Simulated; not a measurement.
ZnB: from a trial structure to a relaxed crystal

All numbers below come from DFT PBE, scalar-relativistic, plane waves, PAW.

The start puts ZnB on the nickel arsenide structure type (P6_3/mmc, No. 194), with Zn in place of Ni, B in place of As, at a guessed volume.

The final relaxation ran on this input, with the default PAW datasets:

```yaml
crystal:
  lattice:
    - [3.3282299555, 0.0, 0.0]
    - [-1.6641149778, 2.8823316911, 0.0]
    - [0.0, 0.0, 4.8069999664]
  atoms:
    - { symbol: Zn, position: [0.0, 0.0, 0.0] }
    - { symbol: Zn, position: [0.0, 0.0, 0.5] }
    - { symbol: B, position: [0.3333333333, 0.6666666667, 0.25] }
    - { symbol: B, position: [0.6666666667, 0.3333333333, 0.75] }
basis:
  ecutwfc: 420
kpoints:
  mp_grid: { grid: [18, 18, 10] }
hamiltonian:
  xc: pbe
scf:
  occupations: { method: gaussian, width: 0.1 }
output:
  forces: true
  stress: true
  eigenvalues: true
relax:
  adjacent_minimum: "off"
  f_tol: 0.01
  max_steps: 80
  cell: { stress_tol: 0.05 }
```

Launched as:

```bash
dft run input.yaml --threads 1 --pin off --max-ram 2560MiB --backend cpu --events-out ev --progress --plain --runs-dir out
```

Time: 55 s on 1 thread of Arm Neoverse V1, on a shared host, peak memory 0.45 GiB.

The program printed at the end:

```
SCF converged after 6 iterations
Free energy (F): -6945.559485 eV
Harris-Foulkes:  -6945.559485 eV  (|F-HF|=8.19e-12)
Internal energy: -6945.551407 eV  (E = F + TS)
E sigma→0 (E₀):  -6945.555446 eV
Entropy (-TS):   -0.008078 eV (-2.019 meV/atom)
Fermi energy:    9.887751 eV
--- Per-component energies (eV) ---
  E_band       = 96.149302
  E_kinetic    = 345.986364
  E_local      = -3402.654313  (includes V_loc(G=0)·N_el)
  E_nonlocal   = 1240.764182
  E_hartree    = 1433.473910
  E_xc         = -337.848922
  E_vxc        = -179.301285  (∫ρ·V_xc dr)
  E_paw        = -3799.076736  (= ΣΔE_a)
  E_vpaw       = -775.592786  (= ΣTr[D̂ρ^β])
  E_aug_tail   = -0.000682  (compensation charges beyond the density's cutoff)
  E_ewald      = -2426.195211
  E_smearing   = -0.008078  (= −TS)
  E_closure    = 0.000000  (closes the sum)
  Σ components = -6945.559485   (vs F -6945.559485, Δ=0.00e0)
--- Forces (eV/Å), atoms counted from 1 ---
  atom   1  Zn     0.00000000     0.00000000     0.00000000
  atom   2  Zn     0.00000000     0.00000000     0.00000000
  atom   3  B      0.00000000     0.00000000     0.00000000
  atom   4  B      0.00000000     0.00000000     0.00000000
  max |Σ_I F_I| component: 4.63e-18 eV/Å
--- Stress (GPa, compression-positive) ---
        0.001468       0.000000       0.000000
        0.000000       0.001468       0.000000
        0.000000       0.000000       0.007533
  P = ⅓ Tr σ = 0.0035 GPa (0.035 kbar)
--- Relaxed structure (4 steps of the walk, 4 accepted, 1 SCFs on fresh bases) ---
  F+E_penalty+E_count = -6945.55948467 eV   max|allowed force component| = 3.701e-17 eV/Å   (the final SCF, on the basis selected at the relaxed cell)
  cell:  # Å, volume = 46.4847 Å³
    - [3.315932, 0.000000, 0.000000]
    - [-1.657966, 2.871682, 0.000000]
    - [0.000000, 0.000000, 4.881669]
  atoms:
    - { symbol: Zn, position: [0.000000, 0.000000, 0.000000] }
    - { symbol: Zn, position: [0.000000, 0.000000, 0.500000] }
    - { symbol: B, position: [0.333333, 0.666667, 0.250000] }
    - { symbol: B, position: [0.666667, 0.333333, 0.750000] }
```

Absolute energies hang on the potentials; compare differences alone.

The result has space group P6_3/mmc (No. 194). Zn has 6 B at 2.27 Å and 2 Zn at 2.44 Å; around B lie 6 Zn at 2.27 Å.

Against the elements it lies at 1.08 eV/atom. Energies over the elements count from the elements' standard structures at the same level, with no empirical corrections.

For metals, differences of a few meV/atom aren't resolved.

A structure relaxed within its symmetry needn't be a true minimum.